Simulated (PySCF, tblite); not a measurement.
# C4H8O: tautomers, NMR shifts, part 3 of 3

tblite 0.8.0 and PySCF 2.14.0. Atoms count from 0. Earlier steps stand in the parts before.

## 22. Single point (C₄H₈O, CC(C)=CO): M06-2X/def2-TZVP

Geometry: PBE0-D3(BJ)/def2-SVP.

Job settings and geometry (Å):

```
{"job": {"kind": "sp", "xc": "M06-2X", "basis": "def2-TZVP", "grid": 2}, "charge": 0, "multiplicity": 1}
C     -0.554754    -1.256182     0.595562
C     -0.080688     0.058685     0.059215
C     -1.118560     1.054174    -0.356620
C      1.223572     0.346854    -0.043636
O      2.201577    -0.517520     0.334023
H     -1.157138    -1.117328     1.510347
H      0.285742    -1.920173     0.835411
H     -1.205407    -1.768663    -0.134045
H     -1.777087     1.321897     0.488456
H     -0.671888     1.983443    -0.740894
H     -1.773980     0.643772    -1.144834
H      1.555525     1.314490    -0.439922
H      3.057414    -0.130792     0.135932
```

Log:

```text
coarse grid: 45680 points
cycle   1  E = -232.3643993442  dE =  6.835e-01  |g| = 5.411e-01  |ddm| = 2.511e+00
cycle   2  E = -232.3655511952  dE = -1.152e-03  |g| = 5.754e-01  |ddm| = 1.422e+00
cycle   3  E = -232.4230541660  dE = -5.750e-02  |g| = 5.757e-02  |ddm| = 8.368e-01
cycle   4  E = -232.4235782002  dE = -5.240e-04  |g| = 2.269e-02  |ddm| = 5.667e-02
cycle   5  E = -232.4236914947  dE = -1.133e-04  |g| = 6.812e-03  |ddm| = 2.172e-02
cycle   6  E = -232.4237009857  dE = -9.491e-06  |g| = 2.637e-03  |ddm| = 6.314e-03
final grid: 99016 points
cycle   7  E = -232.4247633433  dE = -6.609e-06  |g| = 3.687e-03  |ddm| = 1.678e-02
cycle   8  E = -232.4247611338  dE =  2.209e-06  |g| = 4.816e-03  |ddm| = 5.868e-03
cycle   9  E = -232.4247663942  dE = -5.260e-06  |g| = 3.698e-04  |ddm| = 3.466e-03
cycle  10  E = -232.4247664253  dE = -3.107e-08  |g| = 8.797e-05  |ddm| = 3.099e-04
cycle  11  E = -232.4247664273  dE = -1.997e-09  |g| = 2.984e-05  |ddm| = 1.476e-04
converged SCF energy = -232.4247664273
```

It took 26 s on 1 thread of Arm Neoverse N1, shared host; peak memory 0.66 GiB.

## 23. Single point (C4H8O, CC(C)=CO): M06-2X/def2-TZVP in diethylether

Geometry: PBE0-D3(BJ)/def2-SVP.

Settings changed since step 22:

```diff
@@ -1,2 +1,2 @@
-{"job": {"kind": "sp", "xc": "M06-2X", "basis": "def2-TZVP", "grid": 2}, "charge": 0, "multiplicity": 1}
+{"job": {"kind": "sp", "xc": "M06-2X", "basis": "def2-TZVP", "grid": 2, "solvent": "diethylether"}, "charge": 0, "multiplicity": 1}
 C     -0.554754    -1.256182     0.595562
```

Log:

```text
final grid: 99016 points
cycle   1  E = -232.4305297260  dE = -4.031e-04  |g| = 1.576e-02  |ddm| = 2.042e-01
cycle   2  E = -232.4305507245  dE = -2.100e-05  |g| = 1.456e-02  |ddm| = 3.666e-02
cycle   3  E = -232.4305917418  dE = -4.102e-05  |g| = 1.913e-03  |ddm| = 1.401e-02
cycle   4  E = -232.4305924789  dE = -7.371e-07  |g| = 7.227e-04  |ddm| = 2.578e-03
cycle   5  E = -232.4305926257  dE = -1.468e-07  |g| = 2.369e-04  |ddm| = 1.317e-03
cycle   6  E = -232.4305926405  dE = -1.481e-08  |g| = 2.914e-05  |ddm| = 3.102e-04
cycle   7  E = -232.4305926408  dE = -2.492e-10  |g| = 1.524e-05  |ddm| = 6.945e-05
converged SCF energy = -232.4305926408
```

It took 23 s on 1 thread of Arm Neoverse N1, shared host; peak memory 0.74 GiB.

## 24. Tautomers: M06-2X/def2-TZVP

This step combines the energies above: geometries from PBE0-D3(BJ)/def2-SVP, zero-point and thermal terms from PBE0-D3(BJ)/def2-SVP.

Job settings and geometry (Å):

```
{"job": {"kind": "ta", "tautomers": ["CC(C)=CO"], "geom": {"xc": "PBE0", "basis": "def2-SVP", "d3": "d3bj", "grid": 1}, "hess": 1, "level": {"xc": "M06-2X", "basis": "def2-TZVP", "grid": 2, "solvents": ["diethylether"]}}, "charge": 0, "multiplicity": 1}
C     -0.332435     1.360540    -0.031404
C      0.130518    -0.045091    -0.411539
C     -0.850619    -1.114310     0.064166
C      1.489062    -0.301173     0.194021
O      2.500755    -0.494511    -0.422319
H     -0.399764     1.475491     1.062932
H     -1.330742     1.562799    -0.447653
H      0.356529     2.129309    -0.411868
H      0.262379    -0.112427    -1.503278
H     -0.538943    -2.120897    -0.252455
H     -1.854609    -0.925689    -0.344526
H     -0.935255    -1.114701     1.163377
H      1.493908    -0.295115     1.320028
```

Output (the driver's rows laid out field by field):

```text
tautomers, M06-2X/def2-TZVP // PBE0-D3(BJ)/def2-SVP

row 1
  formula                 C4H8O
  charge                  0
  multiplicity            1
  smiles                  CC(C)C=O
  kept                    yes
  pieces                  1
  point_group             C1
  electronic              0.0
  enthalpy                0.0
  free_energy             0.0
  solution                diethylether 0.0
  share_gas               1.0
  share_solution          diethylether 1.0

row 2
  formula                 C4H8O
  charge                  0
  multiplicity            1
  smiles                  CC(C)=CO
  kept                    yes
  pieces                  1
  point_group             C1
  electronic              26.82
  enthalpy                27.69
  free_energy             26.54
  solution                diethylether 25.29
  share_gas               2.241e-05
  share_solution          diethylether 3.71e-05
```

Run time: 99 s. Hardware: 1 thread of Arm Neoverse N1, shared host; peak memory 0.74 GiB.

Energies above the first form (kJ/mol, gas phase, 298 K for the thermal columns):

```csv
no.,tautomer,electronic,enthalpy,free energy
form 0,CC(C)C=O,0.0,0.0,0.0
form 1,CC(C)=CO,26.8,27.7,26.5
```

Free energies in a continuum (kJ/mol, same sign): diethylether: form 0 0.0, form 1 25.3.

Shares at 298 K in the gas phase: 0: 100 %, 1: 0 %.

## 25. Results

What follows sums up all 3 parts.

```
                                                               quantity                  value
                              strongest single infrared mode (GFN2-xTB)  1798 cm⁻¹, 304 km/mol
                                           zero-point energy (GFN2-xTB)          69.5 kcal/mol
                                   rotational constants (main isotopes)   7.71, 3.74, 2.83 GHz
               ΔH above the first form, form 0 (wB97X-D3(BJ)/def2-TZVP)             0.0 kJ/mol
               ΔH above the first form, form 1 (wB97X-D3(BJ)/def2-TZVP)            41.2 kJ/mol
13C shifts against TMS (PBE0/pcSseg-1, means over atoms taken as alike)  208.2, 43.8, 17.2 ppm
 1H shifts against TMS (PBE0/pcSseg-1, means over atoms taken as alike)   9.35, 1.92, 1.03 ppm
                                 17O shifts against H2O (PBE0/pcSseg-1)              692.7 ppm
                     ΔH above the first form, form 0 (M06-2X/def2-TZVP)             0.0 kJ/mol
                     ΔH above the first form, form 1 (M06-2X/def2-TZVP)            27.7 kJ/mol
```

All 33 modes are real, so the xTB geometry is a minimum. The strongest single mode, at 1798 cm⁻¹, moves mainly C3 and O4. Unscaled tight-binding wavenumbers are off by several per cent, some by more. Its intensities can rank the bands wrongly. Relaxing lowered the energy by 0.033 eV in 4 steps; the close pair that moved most is C3–H12, from 1.110 to 1.126 Å (PBE0/def2-SVP). At wB97X-D3(BJ)/def2-TZVP the ΔH above the first form runs from 0.0 kJ/mol (form 0) to 41.2 kJ/mol (form 1). The most deshielded carbon is C3 (aldehyde carbonyl carbon), at 208.2 ppm: low-lying n→π* states of the double bond to the heteroatom give a large paramagnetic term (-274 ppm). H12 (hydrogen on an aldehyde carbonyl carbon) lies farthest downfield among hydrogen, at 9.35 ppm; the formyl region, downfield of aromatic protons. At PBE0/pcSseg-1: The widest tensor belongs to O4: span 1289 ppm, with a paramagnetic part of -755 ppm. At M06-2X/def2-TZVP the ΔH above the first form runs from 0.0 kJ/mol (form 0) to 27.7 kJ/mol (form 1).
